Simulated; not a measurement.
C3H5F: structure from calculated spectroscopic constants

These gas-phase data were calculated for one isomer of C3H5F at PBE0-D3(BJ)/def2-SVP (harmonic, unscaled wavenumbers; equilibrium rotational constants with average atomic masses):

* rotational constants: 18.14, 5.628, 4.413 GHz
* all wavenumbers above 1500 cm⁻¹: 3233, 3205, 3176, 3128, 3053, 1789

Candidates:

(1) `C/C=C/F`, a singlet
(2) `C=C(C)F`, a singlet
(3) `C/C=C\F`, a singlet

Q: Which structure fits? Where the bands don't settle it, estimate the moments of inertia from typical bond lengths.

A: Candidate (3). The rotational constants decide: (1) would give 43.49, 3.88, 3.643 GHz; (2) would give 10.21, 9.098, 4.961 GHz.

The same quantities for all candidates:

```
     rotational constants (GHz)         wavenumbers above 1500 cm⁻¹  E above the lowest, PBE0-D3(BJ)/def2-SVP (kcal/mol)
(1)          43.49, 3.88, 3.643  3206, 3195, 3153, 3126, 3048, 1794                                                  4.1
(2)         10.21, 9.098, 4.961  3310, 3200, 3194, 3143, 3061, 1782                                                  0.0
(3)         18.14, 5.628, 4.413  3233, 3205, 3176, 3128, 3053, 1789                                                  3.2
```

Harmonic stretches to hydrogen usually lie a few per cent above observed fundamentals. Programs: an electronic-structure code.

Run times: 6 timed runs behind this (inputs of 9 atoms) took 6 to 46 s of wall time each (median 27 s), on 2 threads of Arm Neoverse V2. Launch command: `dft run input.yaml --threads 2 --pin off --max-ram 4350MiB --events-out events.jsonl --progress --plain --runs-dir runs`. The hosts were shared with other jobs. The program was a development build.
